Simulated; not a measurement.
Gas-phase electronic energies from the program, PBE0-D4/def2-TZVP geometries. CCSD(T)/CBS adds triple-zeta CCSD(T) − MP2 to the extrapolated MP2 energy (def2 sets, frozen cores). Each species was taken in one conformer, which may not be the lowest.

Consider the isomerisation: `C=C/C=C\C` → `C1C[C@H]2C[C@@H]12`.

| species | MP2/def2-SVP energy (Eh) |
| --- | --- |
| `C=C/C=C\C` | -194.49556 |
| `C1C[C@H]2C[C@@H]12` | -194.47969 |

Work out ΔE.

ΔE = (-194.47969) − (-194.49556) = 0.01587 Eh = +10.0 kcal/mol. CCSD(T)/CBS gives +16.4 kcal/mol.

What do rigid-rotor, harmonic-oscillator terms from PBE0-D4/def2-TZVP frequencies (298.15 K, 1 bar) make of the CCSD(T)/CBS value? (Estimate.)

The program gave: ΔZPE = +1.9 kcal/mol, ΔH = +17.3 kcal/mol, ΔS = -35 J/(mol·K), ΔG = +19.7 kcal/mol.

Largest T1 diagnostic among the species: 0.011.

At CCSD(T), def2-SVP lies −1.6 kcal/mol from the extrapolated value and def2-TZVPP −0.4 kcal/mol. From PBE to PBE0 (25 % exact exchange), in def2-TZVPP and without D4, ΔE moves by −4.0 kcal/mol.

Wall times of runs on species here (13 atoms): PBE0-D4/def2-TZVPP single point (2 runs), 2.1 to 4.5 s each; PBE0-D4/def2-TZVP vibrational analysis (2 runs), 95 s to 2.2 min each. They ran on 4 threads of Arm Neoverse V1 or Arm Neoverse V2. The hosts were shared with other jobs. The program was a development build.
